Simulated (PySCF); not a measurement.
C3H6N2.
Geometry (PBE0-D3(BJ)/def2-SVP, Å), atoms numbered from 1 in this order:
```
atom  x, y, z in Å
C1     0.9407   -0.8834    0.2448
N2     0.0732    0.2755    0.2084
C3    -1.2886    0.0810   -0.2445
C4     0.6235    1.4779    0.0713
N5     1.1021    2.5362   -0.0167
H6     1.9002   -0.6124    0.7036
H7     0.4738   -1.6698    0.8576
H8     1.1353   -1.2929   -0.7639
H9    -1.8570    1.0107   -0.1140
H10   -1.3376   -0.2183   -1.3080
H11   -1.7656   -0.7046    0.3614
```

Method: TDDFT PBE0/def2-SVPD, vertical, gas phase, core orbitals frozen in the response (PySCF 2.14.0, density-fitted response routines).

Computed states:

```json
{"state": "S1", "E (eV)": "5.96", "f": "0.0003"}
{"state": "S2", "E (eV)": "6.12", "f": "0.027"}
{"state": "S3", "E (eV)": "7.21", "f": "0.0052"}
{"state": "S4", "E (eV)": "7.53", "f": "0.0014"}
{"state": "S5", "E (eV)": "7.62", "f": "0.059"}
{"state": "S6", "E (eV)": "7.95", "f": "0.024"}
{"state": "S7", "E (eV)": "8.43", "f": "0.022"}
{"state": "S8", "E (eV)": "8.51", "f": "0.047"}
{"state": "S9", "E (eV)": "8.86", "f": "0.0048"}
{"state": "S10", "E (eV)": "8.87", "f": "0.031"}
```

Each state is given a Gaussian of 0.25 eV full width at half maximum, with ε(max) = 2.175×10⁸ f / Δν̃ (Δν̃ the width in cm⁻¹). The width is an assumption, not a result. The curve ends short of the highest state used, and states not computed would add to its high-energy end.

Q: Give the broadened spectrum and its maxima.

A: 
E (eV), ε (L mol⁻¹ cm⁻¹) and a bar:
```
     5.59          0 
     5.70          2 
     5.82         60 
     5.94        679 ###
     6.05       2323 ############
     6.17       2689 ##############
     6.29        873 ####
     6.40        101 #
     6.52          3 
     6.64          0 
     6.75          0 
     6.87          3 
     6.99         62 
     7.10        317 ##
     7.22        566 ###
     7.34        514 ###
     7.45       2003 ##########
     7.57       5932 ##############################
     7.69       5231 ##########################
     7.80       2361 ############
     7.92       2562 #############
     8.04       1876 #########
     8.16        509 ###
     8.27       1191 ######
```

Maxima: 202 nm (6.12 eV), ε about 3000, made up of S2 (100%); 172 nm (7.22 eV), ε about 570, made up of S3 (99%); 163 nm (7.62 eV), ε about 6500, made up of S5 (98%); 156 nm (7.95 eV), ε about 2600, made up of S6 (98%) (ε in L mol⁻¹ cm⁻¹; maxima over ε = 5, shares over 10%). At its high-energy end, 8.27 eV, the curve is still rising (ε about 1200, from S7 and S8).

Q: What would ε be at 7.62 eV, the highest of these maxima, with half the width (0.125 eV)?

A: About 12900 L mol⁻¹ cm⁻¹ against 6520, a factor of about 1.97; a lone state at its own centre would give exactly 2.

Q: Coming from long wavelengths, where does ε first pass 100 L mol⁻¹ cm⁻¹?

A: At about 212 nm (5.84 eV), 0.12 eV below S1.

Q: On this curve, what absorbance would a 10⁻³ mol/L sample give at 193 nm over a 1 cm path?

A: 193 nm is 6.424 eV, where ε is about 55 L mol⁻¹ cm⁻¹, so A = ε c l ≈ 0.055 (Beer–Lambert, with the gas-phase spectrum and the assumed width).

The vertical ionisation energy (ΔSCF) is 9.20 eV, 0.32 eV above S10.

Timing: the TDDFT PBE0/def2-SVPD run behind this (11 atoms in its input) needed 27 s on one thread of Arm Neoverse V2, with a peak memory of 0.57 GiB. The host was shared with other jobs, which can slow a run.
